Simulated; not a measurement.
# H₂Cl (doublet): trial inputs and their diagnosis at distance Cl1–H2 along a hydrogen transfer = 1.528 Å

1 input is run for H₂Cl (doublet) as typed; the log has to tell whether the result can be used and what must change.

The runs use an electronic-structure code, Gaussian basis; the settings change from run to run.

5 further runs of the same task are left out: 1 for a mislabelled method, 3 that didn't finish, 1 set aside as unsound or not needed.

## Step 1: The geometry

The geometry derives from fragments relaxed apart (PBE0/def2-TZVP) and kept rigid, so it is no stationary point. A hydrogen atom is moved between rigid fragments.

3 atoms, charge 0, spin multiplicity 2.

Atoms are counted from 1 here; the program's logs count them from 0.

Bond lengths: Cl1–H2 1.528 Å, H2–H3 0.786 Å. Angles: Cl1–H2–H3 180.0°.

As a file:

```xyz
3
charge 0, multiplicity 2
Cl    0.0000    0.0000   -1.2807
H     0.0000    0.0000    0.2473
H     0.0000    0.0000    1.0333
```

## Step 2: Attempt 1

in.yaml reads:

```yaml
crystal:
  periodic: [false, false, false]
  atoms:
    - {symbol: Cl, position_ang: [0.000000, 0.000000, -1.280667]}
    - {symbol: H, position_ang: [0.000000, 0.000000, 0.247333]}
    - {symbol: H, position_ang: [0.000000, 0.000000, 1.033333]}
basis:
  gaussian: {orbitals: 6-31G}
correlation: {method: fic_mrcisd_q, electrons: valence, active_space: {window: {electrons: 3, orbitals: 3}}}
scf: {omitted_lower_state_checks: [cluster_reference]}
magnetization: {spin_polarized: true, initial_magnetization: 1}
```

Run with:

```console
$ dft run in.yaml --threads 1 --pin off --events-out ev --progress --plain --max-ram 2393MiB
```

What it wrote:

```text
Error: invalid value for `correlation.active_space`: it starts from restricted Hartree–Fock orbitals; set hamiltonian.xc: hf without magnetization.spin_polarized
```

Run time: 0.03 s. Hardware: 1 thread of Arm Neoverse V1, shared host.

What is wrong: The run was refused. An active space is asked on unrestricted orbitals. Fix: drop spin_polarized: true.

## Step 3: Summary

```
attempt                level    ended                                              cause    time
      1  MRCISD+Q(3,3)/6-31G  refused  an active space is asked on unrestricted orbitals  0.03 s
```

1 refused.
